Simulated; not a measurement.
Input (CCSD(T)/aug-cc-pVDZ):

Input:
```yaml
crystal:
  periodic: [false, false, false]
  atoms:
    - {symbol: C, position_ang: [-0.00546747, -0.33997926, 0.73796613]}
    - {symbol: N, position_ang: [0.02394866, 0.91170238, -0.00302415]}
    - {symbol: C, position_ang: [-0.01251727, -0.34468226, -0.73569509]}
    - {symbol: H, position_ang: [-0.92089558, -0.54042672, 1.28685014]}
    - {symbol: H, position_ang: [-0.93314877, -0.54860096, -1.27450514]}
    - {symbol: H, position_ang: [0.90328267, -0.58837280, 1.27827652]}
    - {symbol: H, position_ang: [0.89102947, -0.59654704, -1.28307876]}
basis:
  gaussian:
    orbitals: aug-cc-pVDZ
magnetization: {spin_polarized: true, initial_magnetization: 1}
correlation: {method: ccsd_t, electrons: outside_noble_gas}
output: {forces: true}
```

Output:

```
Functional definition: HF
integrals: 0.25 GiB planned
1042 factors; integrals over basis functions are off by at most 4.9e-4 eV
mean field: 0.33 GiB planned
mean field evaluation 1: about -3601.6394 eV, gradient 1.9e1 eV
mean field evaluation 2: about -3601.6489 eV, gradient 1.9e1 eV
mean field evaluation 4: about -3604.0128 eV, gradient 2.5e0 eV
mean field evaluation 8: about -3604.0841 eV, gradient 1.7e-1 eV
mean field evaluation 16: about -3604.0662 eV, gradient 6.3e-1 eV
mean field evaluation 32: about -3601.2394 eV, gradient 1.4e-2 eV
mean field -3604.08487167 eV, -132.4476760976 hartree, gradient 5.7e-6 eV, S^2 0.764648; 1 other end points of the search recorded, 0 dependent functions left out
determinant -3604.08487167 eV, -132.4476760976 hartree, with singles and doubles -3616.59329173 eV, -132.9073520562 hartree
determinant -3601.23937569 eV, -132.3431060489 hartree, with singles and doubles -3613.98810635 eV, -132.8116132593 hartree
3 core orbitals not correlated
reference -3604.08487167 eV, -132.4476760976 hartree; 9, 8 occupied and 93, 94 virtual orbitals, 1042 factors
densities: 1.57 GiB planned
second order -11.48971756 eV of doubles, -0.00000000 eV of singles
coupled cluster: 0.96 GiB planned
cycle   1  -12.47069503 eV  change   -4.1e-1 eV  update   2.5e-2
cycle   2  -12.49278816 eV  change   -2.2e-2 eV  update   6.5e-3
cycle   3  -12.49565363 eV  change   -2.9e-3 eV  update   3.5e-3
cycle   4  -12.49654568 eV  change   -8.9e-4 eV  update   1.1e-3
cycle   5  -12.49689331 eV  change   -3.5e-4 eV  update   4.2e-4
cycle   6  -12.49706229 eV  change   -1.7e-4 eV  update   1.6e-4
cycle   7  -12.49711166 eV  change   -4.9e-5 eV  update   5.9e-5
cycle   8  -12.49713699 eV  change   -2.5e-5 eV  update   2.2e-5
cycle   9  -12.49714299 eV  change   -6.0e-6 eV  update   7.9e-6
cycle  10  -12.49714302 eV  change   -2.8e-8 eV  update   2.8e-6
cycle  11  -12.49714362 eV  change   -6.1e-7 eV  update   1.1e-6
perturbative correction -0.44320091 eV, -0.0162873329 hartree
the calculation of the forces begins
Total energy: -3617.02521620 eV, -132.9232249877 hartree
Atom 0 at    -0.005467    -0.339979     0.737966 Å, force    -0.009138    -0.455515     0.603021 eV/Å
Atom 1 at     0.023949     0.911702    -0.003024 Å, force     0.031332     1.192786    -0.003957 eV/Å
Atom 2 at    -0.012517    -0.344682    -0.735695 Å, force    -0.014893    -0.459354    -0.599987 eV/Å
Atom 3 at    -0.920896    -0.540427     1.286850 Å, force    -0.384629    -0.058764     0.199161 eV/Å
Atom 4 at    -0.933149    -0.548601    -1.274505 Å, force    -0.386515    -0.060022    -0.195093 eV/Å
Atom 5 at     0.903283    -0.588373     1.278277 Å, force     0.382865    -0.078937     0.195554 eV/Å
Atom 6 at     0.891029    -0.596547    -1.283079 Å, force     0.380979    -0.080195    -0.198700 eV/Å
Dipole moment:    -0.010584    -0.402908     0.001336 e Å
```

It need not be the lowest isomer of its formula.
